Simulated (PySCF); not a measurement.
Order these species by their calculated properties.

Each SMILES stands for a single optimised conformer of the isolated species, non-relativistic unless stated; the electronic structure was computed with PySCF and density fitting.

The conformers computed, where there is a choice (atom-mapped SMILES and torsion angles):
- `[CH2:1]=[C:2]([S:3][CH3:4])[Si@H:5]([CH3:6])[SiH3:7]`: C1–C2–S3–C4 3°, C1–C2–Si5–C6 14°
- `[CH3:1][S:2][Si:3]1([CH3:4])[CH2:5][SiH2:6][CH2:7]1`: C1–S2–Si3–C4 179°
- `[CH3:1][C@H:2]([CH2:3][CH:4]([F:5])[F:6])[S:7][SiH3:8]`: C1–C2–C3–C4 174°, C2–C3–C4–F5 -65°, C1–C2–S7–Si8 -87°
- `[CH2:1]=[CH:2][C:3]1=[CH:4][P@:5]1(=[O:6])[CH2:7][C:8]#[N:9]`: C1–C2–C3–C4 180°, C4–P5–C7–C8 -126°
- `[CH:1]#[C:2][P@:3]([CH3:4])(=[NH:5])[CH2:6][C:7]([CH3:8])=[O:9]`: C2–P3–C6–C7 -175°, P3–C6–C7–C8 -93°

The conformers of `F[SiH](F)[C@@H]1CCC(=S)C1`, `OC[C@@H]1CC[C@H]2CCC[C@H]21` and `C[C@@H]1CCS[C@@H]1CF` aren't listed.

(1) Rank by HOMO energy, highest first (PBE0/pcSseg-1 at GFN2-xTB geometries).
A. `F[SiH](F)[C@@H]1CCC(C1)=S`
B. `[SiH2]1C[Si](SC)(C1)C`
C. `c1cc[nH]c1`
D. `OC[C@@H]1CC[C@H]2CCC[C@H]21`
E. `C=C(SC)[Si@H](C)[SiH3]`
F. `C[C@H](CC(F)F)S[SiH3]`

(2) Give the two extremes of that set in hartree.

(3) Rank by dipole moment, highest first (PBE0/pcSseg-1 at GFN2-xTB geometries).
A. `[P@@]1(=O)(C(=C1)C=C)CC#N`
B. `C#C[P@](C)(=N)CC(C)=O`
C. `c1cc[nH]c1`
D. `CS[Si]1(C)C[SiH2]C1`
E. `C[C@H](CC(F)F)S[SiH3]`

(4) Rank by smallest rotational constant, lowest first (GFN2-xTB).
A. `c12c(nn[n-]1)c(C)c(C#N)cc2`
B. `CS[Si]1(C)C[SiH2]C1`
C. `c1cc[nH]c1`
D. `CSC([Si@@H]([SiH3])C)=C`
E. `C[C@H](CC(F)F)S[SiH3]`

(5) Rank by HOMO–LUMO gap, lowest first (PBE0/pcSseg-1 at GFN2-xTB geometries).
A. `c1cc[nH]c1`
B. `C[C@@H]1CCS[C@@H]1CF`
C. `CS[Si]1(C)C[SiH2]C1`
D. `C=CC1=C[P@]1(=O)CC#N`
E. `OC[C@@H]1CC[C@H]2CCC[C@H]21`

Answers

(1) C (-6.12 eV), E (-6.30 eV), A (-6.47 eV), B (-6.62 eV), F (-7.09 eV), D (-7.54 eV).

(2) `OC[C@@H]1CC[C@H]2CCC[C@H]21`: -0.277 Eh; `c1cc[nH]c1`: -0.225 Eh.

(3) A (5.21 D), B (3.07 D), E (2.55 D), C (1.98 D), D (1.31 D).

(4) A (0.563 GHz), E (0.642 GHz), D (0.693 GHz), B (0.882 GHz), C (4.625 GHz).

(5) D (5.78 eV), C (6.98 eV), B (7.10 eV), A (7.32 eV), E (8.71 eV).

Time and hardware: 10 timed runs behind this (PBE0/pcSseg-1 NMR shielding; inputs of 10 to 26 atoms) needed 5.5 s to 3.1 min of wall time each (median 74 s), on one thread of various AMD EPYC, Arm Neoverse and Intel Xeon processors (where recorded). Some hosts were shared, so the times are rough.
